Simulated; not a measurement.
Input (RI-MP2/cc-pVTZ): A basis named .json is the Basis Set Exchange file of that set.

Input:
```yaml
crystal:
  periodic: [false, false, false]
  atoms:
    - {symbol: C, position_ang: [0.00459725, -0.00249754, 0.33487939]}
    - {symbol: C, position_ang: [0.02158522, -0.01172655, 1.57233990]}
    - {symbol: C, position_ang: [-0.01550427, 0.00842296, -1.12938267]}
    - {symbol: H, position_ang: [-0.01786863, 1.02668686, -1.54815061]}
    - {symbol: H, position_ang: [0.85593006, -0.49887077, -1.57152384]}
    - {symbol: H, position_ang: [-0.90213069, -0.49300933, -1.54734531]}
basis:
  gaussian:
    orbitals: cc-pVTZ
    fitting: {mean_field: def2-universal-jkfit, correlation: cc-pVTZ-RIFIT.json}
total_charge: -1
magnetization: {spin_polarized: false}
correlation: {method: mp2, electrons: outside_noble_gas}
```

End of the output:

```
Functional definition: HF
integrals: 0.05 GiB planned
279 factors; integrals over basis functions are off by at most 9.6e-1 eV
333 factors; integrals over basis functions are off by at most 6.5e-1 eV
mean field: 0.19 GiB planned
mean field evaluation 1: about -3133.9777 eV, gradient 2.8e1 eV
mean field evaluation 2: about -3135.7203 eV, gradient 2.0e1 eV
mean field evaluation 4: about -3136.7704 eV, gradient 1.2e0 eV
mean field evaluation 8: about -3136.7764 eV, gradient 2.0e-6 eV
mean field -3136.77644976 eV, -115.2744083453 hartree, gradient 2.0e-6 eV, S^2 0.000000; 0 other end points of the search recorded, 0 dependent functions left out
3 core orbitals not correlated
reference -3136.77644976 eV, -115.2744083453 hartree; 8, 8 occupied and 121, 121 virtual orbitals, 333 factors
second order -13.20892224 eV of doubles, -0.00000000 eV of singles
Total energy: -3149.98537200 eV, -115.7598272841 hartree
```
